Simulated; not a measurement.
Species: C₂H, charge 1, singlet. A triplet may lie lower; no result for it is given here. C2H+ (parent SMILES [C]#C, singlet).
B3LYP-D3(BJ)/def2-TZVP minimum from the program:
```xyz
3

C      0.7620     0.1642     0.1293
C     -0.5009    -0.1573    -0.1417
H     -1.5667    -0.0413     0.0742
```
Charge +1, spin multiplicity 1.

Total energies in cc-pVTZ, 8 correlated electrons, 2 frozen orbitals. UHF or UKS for unpaired electrons; spin-orbit terms are left out. Cores are frozen in correlated methods. No relativity. The T1 diagnostic of C2H+ (parent SMILES [C]#C, singlet) is 0.180 in CCSD and 0.204 in CCSDT, so one determinant describes this state poorly, and CCSDT(Q) is itself uncertain here. The restricted determinant of C2H+ (parent SMILES [C]#C, singlet) is unstable towards broken spin symmetry in at least one set run. The spin of C2H+ (parent SMILES [C]#C, singlet) was assumed, and all rows start from a restricted HF saddle point, not the lowest HF solution: a restricted minimum lies lower, at -75.72356 Eh, but its CCSD(T) energy is higher, at -75.98753 Eh.

```tsv
method	program	energy (Eh)	minus CCSDT(Q) (mEh)
HF	unnamed code	-75.72005	298.33
MP2	unnamed code	-75.94054	77.85
CCSD	unnamed code	-75.98926	29.12
CCSD(T)	unnamed code	-76.01471	3.67
CCSDT(Q)	unnamed code	-76.01838	0.00
```
